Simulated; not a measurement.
## Cost against result

Saddle point of CH$_{3}$NOS, closed shell (CH₃NOS ([NH][C]([OH])[SH]) → CH₃NOS ([NH2][C]([O])[SH]); bonds formed: H1–N5; bonds broken: H1–O2), PBE0-D4/def2-TZVP structure:

```xyz
7
angstrom
H 1.0448 -0.5284 -1.0320
O 0.8387 -1.0475 0.1466
C 0.0275 -0.0612 0.0469
S -1.0898 0.4132 1.2924
N 0.1974 0.4910 -1.1190
H -0.7127 -0.5570 2.1388
H -0.3058 1.2898 -1.4737
```

Barriers are electronic and count from the start structure reached by relaxing down the imaginary mode.

Program: an electronic-structure code. Basis: as named in each row. Cores are frozen in the correlated methods. B3LYP uses VWN-RPA correlation. Extrapolation: Hartree–Fock as exp(−7.88 √X), correlation as X^−2.97.

Times are rough, for one single point on 2 threads of a shared host (Arm Neoverse V1).

The estimate by CCSD(T) at an estimated basis limit (MP2 extrapolated from triple and quadruple zeta, plus CCSD(T) − MP2 in triple zeta) is 1.474 eV.

| method | basis | time (s) | barrier (eV) | method less estimate |
| --- | --- | --- | --- | --- |
| HF | STO-3G | under 1 | 2.502 | 1.028 |
| PBE-D4 | STO-3G | under 1 | 0.831 | -0.643 |
| SPW92 | def2-SVP | under 1 | 0.910 | -0.564 |
| B3LYP-D4 | 6-31G | under 1 | 1.411 | -0.063 |
| PBE-D4 | def2-SVP | under 1 | 1.077 | -0.397 |
| PBE0-D4 | def2-SVP | 1 | 1.276 | -0.198 |
| SPW92 | def2-TZVPP | 1 | 1.028 | -0.446 |
| PBE-D4 | def2-TZVPP | 2 | 1.188 | -0.286 |
| BLYP-D4 | def2-TZVPP | 2 | 1.305 | -0.169 |
| CCSD(T) | def2-SVP | 2 | 1.441 | -0.033 |
| BHLYP-D4 | def2-TZVPP | 2 | 1.638 | 0.164 |
| PBE0-D4 | def2-TZVPP | 2 | 1.363 | -0.111 |
| B3LYP-D4 | def2-TZVPP | 2 | 1.432 | -0.042 |
| CAM-B3LYP-D4 | def2-TZVPP | 3 | 1.450 | -0.024 |
| r2SCAN-D4 | def2-TZVPP | 4 | 1.323 | -0.151 |
| r2SCAN0-D4 | def2-TZVPP | 4 | 1.443 | -0.031 |
| B2PLYP | def2-TZVPP | 4 | 1.423 | -0.051 |
| RPA on PBE | def2-TZVPP | 4 | 1.445 | -0.029 |
| PBE-QIDH | def2-TZVPP | 4 | 1.433 | -0.041 |
| wB97M-V | def2-SVP | 4 | 1.342 | -0.132 |
| wB97X-V | def2-TZVPP | 6 | 1.454 | -0.020 |
| B97M-V | def2-TZVPP | 8 | 1.469 | -0.005 |
| wB97M-V | def2-TZVPP | 8 | 1.444 | -0.030 |
| MP2 | def2-QZVPP | 13 | 1.378 | -0.096 |
| CCSD(T) | def2-TZVPP | 41 | 1.486 | 0.012 |

All methods are single points on the PBE0-D4 structures.

The T1 diagnostic stays at or below 0.018.

Labels in which every atom is bracketed show which atoms are joined, not bond orders.
